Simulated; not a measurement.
System: cubic ReO3. Method: r²SCANh (plane waves, PAW).

Numerical settings: plane-wave cutoff 520 eV, 8×8×8 k mesh, Fermi–Dirac smearing 0.05 eV, no spin polarisation, scalar-relativistic PAW data made under PBE.

Pressure at four volumes; x = ln(V/12.980 Å³). One pressure is withheld.

```csv
V (Å³/atom),x,P (GPa)
12.331,-0.0513,16.42
12.980,0.0000,0.34
13.212,0.0177,-4.42
13.629,0.0488,?
```

### Question
Pass a parabola P(x) through the three rows shown, estimate the bulk modulus and its pressure derivative near zero pressure, and predict the withheld pressure.

### Answer
Slopes between the rows: (0.34 − (16.42))/(0.0000 − (-0.0513)) = -313.45 and (-4.42 − (0.34))/(0.0177 − (0.0000)) = -268.93 GPa. Their difference over the span 0.0690 is c = 44.52/0.0690 = 645.2 GPa, so P(x) = 16.42 + (-313.45)(x − (-0.0513)) + 645.2 (x − (-0.0513))(x − (0.0000)). At the middle row B = −dP/dx = −[-313.45 + 645.2 × 0.0513] = 280.4 GPa, and B′ = dB/dP = 2c/B = 4.6. At x = 0.0488 the parabola gives -11.80 GPa; the run gives -11.86 GPa. The Birch–Murnaghan fit to the energies at all volumes has B0 = 278 GPa and B′ = 4.5.

Note: the run has no spin polarisation, so it can have missed a magnetic state.

Spin–orbit coupling is not included.
